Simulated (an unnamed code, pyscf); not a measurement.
H₂C=C=C=CH₂ (SMILES C=C=C=C) → :HC–CH=C=CH₂ (SMILES [CH]C=C=C) [singlet], a hydrogen shift on the singlet surface: C–H broken, C–H formed. Single points on ωB97X-D3(BJ)/def2-SVP structures (PySCF, gas phase). Wave-function energies: unnamed code, frozen core, RHF or UHF references. In kJ/mol, from the reactant's lowest minimum found.

```json
[
 {"level": "PBE/def2-TZVP", "barrier": "314.45", "reaction energy": "+277.61"},
 {"level": "ωB97M-D3(BJ)/def2-TZVP", "barrier": "306.55", "reaction energy": "+248.19"},
 {"level": "CCSD(T)/cc-pV(D+d)Z", "barrier": "315.68", "reaction energy": "+254.51"},
 {"level": "CCSDT(Q)/cc-pV(D+d)Z", "barrier": "315.00", "reaction energy": "+254.36"},
 {"level": "CCSD(T)/cc-pV(T+d)Z", "barrier": "319.00", "reaction energy": "+261.08"},
 {"level": "CCSD(T)/cc-pV(Q+d)Z", "barrier": "319.15", "reaction energy": "+261.53"}
]
```

In cc-pV(D+d)Z, going from CCSD(T) to CCSDT(Q) shifts the barrier by -0.68 and the reaction energy by -0.15 kJ/mol. With HF in the quadruple-zeta basis and the correlation energy extrapolated as X⁻³ from X = 3, 4, CCSD(T) gives 319.44 and +262.14; adding the double-zeta shift gives ΔE‡ = 318.75 and ΔE = +261.98 kJ/mol, without core correlation, relativity or geometry relaxation at these levels. H₂C=C=C=CH₂ lies 30.32 kJ/mol over its isomer HC≡C–CH=CH₂ (electronic energy, ωB97M-D3(BJ)/def2-TZVP). :HC–CH=C=CH₂ [singlet] lies 278.51 kJ/mol over its isomer HC≡C–CH=CH₂ (electronic energy, ωB97M-D3(BJ)/def2-TZVP). This is the saddle that the search found; another between the same sides may lie lower. A restricted singlet here is unstable towards spin polarisation, as is usual where a triplet lies low; its energy is less safe.
